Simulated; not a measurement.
Input file for the program: R-CCSD(T)/aug-cc-pVTZ on CH2O2 (SMILES O=CO) with ghost functions, monomers drawn apart or pushed together.

Input:
```yaml
crystal:
  periodic: [false, false, false]
  atoms:
    - {symbol: O, position_ang: [-0.12630176, -1.19427785, 3.03766194]}
    - {symbol: C, position_ang: [0.08253110, -0.18792967, 3.65279223]}
    - {symbol: O, position_ang: [0.27864914, 1.02402666, 3.11038890]}
    - {symbol: H, position_ang: [0.14251718, -0.11836554, 4.74642610]}
    - {symbol: H, position_ang: [0.21985857, 0.93011053, 2.14419251]}
basis:
  gaussian:
    orbitals: aug-cc-pVTZ
    ghost_atoms:
      - {symbol: H, position_ang: [0.01501223, 0.41293252, -0.44022360]}
      - {symbol: H, position_ang: [-0.07755115, -0.19628376, -0.01959170]}
magnetization: {spin_polarized: false}
correlation: {method: ccsd_t, electrons: outside_noble_gas}
scf: {lower_state_search: off}
```

The log:

```
WARN dft: RAYON_NUM_THREADS=1 ignored (pool sized by the plan → 1); use --threads N
Functional definition: HF
these checks for a lower state are left out or cut short: stability, starts, cluster_reference, orbital_swaps, neighbouring_geometries, increment
integrals: 1.24 GiB planned
1329 factors; integrals over basis functions are off by at most 1.2e-3 eV
mean field: 0.62 GiB planned
mean field evaluation 1: about -5135.7483 eV, gradient 4.1e1 eV
mean field evaluation 2: about -5135.7488 eV, gradient 4.1e1 eV
mean field evaluation 4: about -5138.6739 eV, gradient 3.5e0 eV
mean field evaluation 8: about -5138.7175 eV, gradient 4.4e-1 eV
mean field -5138.71922427 eV, -188.8444483428 hartree, gradient 1.4e-6 eV, S^2 0.000000; 0 other end points of the search recorded, 0 dependent functions left out
3 core orbitals not correlated
reference -5138.71922427 eV, -188.8444483428 hartree; 9, 9 occupied and 218, 218 virtual orbitals, 1329 factors
second order -17.47783886 eV of doubles, -0.00000000 eV of singles
coupled cluster: 1.72 GiB planned
cycle   1  -17.01907463 eV  change    4.6e-1 eV  update   1.0e-1
cycle   2  -17.47340094 eV  change   -4.5e-1 eV  update   3.2e-2
cycle   3  -17.58679877 eV  change   -1.1e-1 eV  update   1.6e-2
cycle   4  -17.56756185 eV  change    1.9e-2 eV  update   4.1e-3
cycle   5  -17.56562004 eV  change    1.9e-3 eV  update   1.8e-3
cycle   6  -17.56661056 eV  change   -9.9e-4 eV  update   5.4e-4
cycle   7  -17.56635466 eV  change    2.6e-4 eV  update   1.9e-4
cycle   8  -17.56623038 eV  change    1.2e-4 eV  update   6.4e-5
cycle   9  -17.56624911 eV  change   -1.9e-5 eV  update   2.7e-5
cycle  10  -17.56625680 eV  change   -7.7e-6 eV  update   1.1e-5
perturbative correction -0.75620087 eV, -0.0277898694 hartree
Total energy: -5157.04168194 eV, -189.5177862428 hartree
Checks for a lower state left out: stability, starts, cluster_reference, orbital_swaps, neighbouring_geometries, increment
```

The calculation finished and met its thresholds.

Cost: roughly 3.0 core-minutes.
